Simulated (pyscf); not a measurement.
H₃Si–SiH•–SiH₃ + F–SiH₃ → F–SiH(SiH₃)–SiH₃ + SiH₃• (atom transfer; doublet surface; F–Si broken, F–Si formed). Structures and frequencies: ωB97X-D3(BJ)/def2-SVP in PySCF. Energies in kcal/mol from the separated reactants.

```
level                   barrier  reaction energy
----------------------  -------  ---------------
PBE/def2-TZVP              18.0             +9.1
r²SCAN/def2-TZVP           20.2             +9.7
B3LYP-D3(BJ)/def2-TZVP        ?                ?
M06-2X/def2-TZVP              ?             +9.9
ωB97M-D3(BJ)/def2-TZVP     22.1            +10.1
HF/def2-TZVP               47.4             +9.6
```

Problem. Some entries are withheld; supply them.

Solution. 
- B3LYP-D3(BJ)/def2-TZVP, barrier: 22.0
- B3LYP-D3(BJ)/def2-TZVP, reaction energy: +9.5
- M06-2X/def2-TZVP, barrier: 25.9

The functionals in the table span 7.9 kcal/mol in this barrier, from PBE to M06-2X. On the product side the descent ends in a complex, 4.9 kcal/mol under the separated species and 13.5 kcal/mol under the saddle at ωB97X-D3(BJ)/def2-TZVP. At the saddle there is also a short Si–Si contact that neither side keeps. At ωB97X-D3(BJ)/def2-TZVP the barrier from the zero used here is 19.4 kcal/mol. One saddle was located; it need not be the lowest between these sides. The angle at the transferred F is 86°: a side-on saddle, likely not the lowest.
